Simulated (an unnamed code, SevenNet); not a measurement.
**Lattice parameter c of InSe (R3m, No. 160) at several levels of theory**

No measured value is used here.

```tsv
level (code)	value (Å)
SevenNet-0	29.395
LDA (unnamed code)	…
PBE (unnamed code)	…
PBEsol (unnamed code)	25.288
PBE-D3(BJ) (unnamed code)	24.906
r²SCAN (unnamed code)	26.079
r²SCAN+rVV10 (unnamed code)	25.265
```

Complete the blanks.


- LDA (unnamed code), value (Å): 24.397
- PBE (unnamed code), value (Å): 27.839

SevenNet-0: the layers and their stacking are the same as at the first-principles levels, but the layers lie further apart; the PBE data it was trained on have no dispersion term. LDA: LDA has no dispersion term either, though it tends to give short spacings of layers, chains or molecules. PBE, r²SCAN: for a layered or molecular solid the relaxed cell lies over 5 % above the published volume, where the minimum can be shallow. PBE, PBEsol, r²SCAN: the cell comes from a level without a dispersion term, which matters for the spacing of layers, chains or molecules. Cutoffs differ between the levels. The unnamed code's density-functional and Hartree–Fock values are scalar-relativistic unless marked +SOC, with PAW data made under PBE.

Machine-learned potentials (SevenNet-0) are trained on DFT data: a solid inside that data is no test of them.
